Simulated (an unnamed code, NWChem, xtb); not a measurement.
## Redistribution: C2H5F + CHF3O → C2H6O + CF4

Species: C2H5F `CCF`, singlet; CHF3O `OC(F)(F)F`, singlet; C2H6O (ethanol) `CCO`, singlet; CF4 (tetrafluoromethane) `FC(F)(F)F`, singlet. The partners trade F for OH; both sit on C, so the bond types are kept.

Shapes, held fixed at every level: PBE0-D4/def2-TZVP. Flexible molecules stand in one conformer, not always the lowest. Programs: unnamed code, NWChem 7.3.0, xtb 6.7.1. The zero-point and thermal change to 298 K, harmonic and unscaled (PBE0-D4/def2-TZVP), is +0.2 kJ/mol.

```tsv
level	kind	ΔH(298 K) (kJ/mol)	less CCSD(T)/CBS estimate
GFN2-xTB	semi-empirical	+46.7	+31.5
HF/def2-SVP	Hartree–Fock	+20.2	+5.0
PBE-D4/def2-TZVPP	GGA	+15.9	+0.7
B3LYP/6-31G* (Cartesian functions)	global hybrid	+8.7	-6.5
B3LYP-D4/def2-TZVPP	global hybrid	+18.6	+3.4
PBE0-D4/def2-TZVPP	global hybrid	+15.5	+0.3
wB97M-V/def2-TZVPP	range-separated hybrid	+17.0	+1.8
B2PLYP/def2-TZVPP	double hybrid	+17.2	+2.0
CCSD(T)/CBS estimate	coupled cluster or CI	+15.2	0.0
```

The highest level, CCSD(T)/CBS estimate, gives ΔH(298 K) = +15.2 kJ/mol; the levels span +8.7 to +46.7. The column of differences is taken from that level and isn't an error. No measured value is set beside it here. The CBS estimate extrapolates MP2 from def2-TZVPP and def2-QZVPP and adds CCSD(T) − MP2 in the triple-zeta set, cores frozen.
